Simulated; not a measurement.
`CC1(F)C=C1` and `NC1(F)C=C1` differ in one atom or group.

PBE0-D4/def2-TZVP geometries, multiplicity 1. Each molecule was computed in one conformer, which needn't be the lowest.

```json
{"property": "HOMO–LUMO gap (ωB97M-V/def2-TZVPP) / eV", "`CC1(F)C=C1`": "12.28"}
{"property": "size of the dipole moment (PBE/def2-TZVPP) / D", "`CC1(F)C=C1`": "2.04"}
{"property": "LUMO energy (PBE/def2-TZVPP) / eV", "`CC1(F)C=C1`": "-1.33"}
{"property": "HOMO–LUMO gap (PBE0/def2-TZVPP) / eV", "`CC1(F)C=C1`": "7.83"}
{"property": "HOMO energy (PBE/def2-TZVPP) / eV", "`CC1(F)C=C1`": "-6.63"}
{"property": "HOMO energy (B3LYP/def2-TZVPP) / eV", "`CC1(F)C=C1`": "-7.87"}
```

Problem. What does the change do to each property? (Estimate.)

Solution. Computed: 
```csv
property,`NC1(F)C=C1`,shift
HOMO–LUMO gap (ωB97M-V/def2-TZVPP) / eV,11.95,-0.33
size of the dipole moment (PBE/def2-TZVPP) / D,0.97,-1.07
LUMO energy (PBE/def2-TZVPP) / eV,-1.29,0.04
HOMO–LUMO gap (PBE0/def2-TZVPP) / eV,7.36,-0.47
HOMO energy (PBE/def2-TZVPP) / eV,-6.00,0.63
HOMO energy (B3LYP/def2-TZVPP) / eV,-7.30,0.57
```

With PBE0 the HOMO rises by 0.52 eV and the LUMO rises by 0.05 eV, so the gap narrows by about 0.47 eV. PBE moves the HOMO by 0.63 eV and ωB97M-V by 0.40 eV. The zero-point energy changes by -27.9 kJ/mol with -3 modes. Dipoles are sizes alone; their direction can turn.

B3LYP here is the variant with VWN-RPA as its local correlation; programs differ in this.

Positive LUMOs are unbound, so they and the gaps depend on the basis.

Wall times of runs on species here (9 to 10 atoms): PBE0-D4/def2-TZVPP single point (2 runs), 3.2 to 4 s each; B97M-V/def2-TZVPP single point (2 runs), 10 to 14 s each; wB97M-V/def2-TZVPP single point (2 runs), 13 to 17 s each; PBE0-D4/def2-TZVP relaxation (2 runs), 27 to 30 s each; PBE0-D4/def2-TZVP vibrational analysis (2 runs), 2.5 to 3.4 min each. They ran on 2 threads of Arm Neoverse V1. The hosts were shared, and the program was a development build.
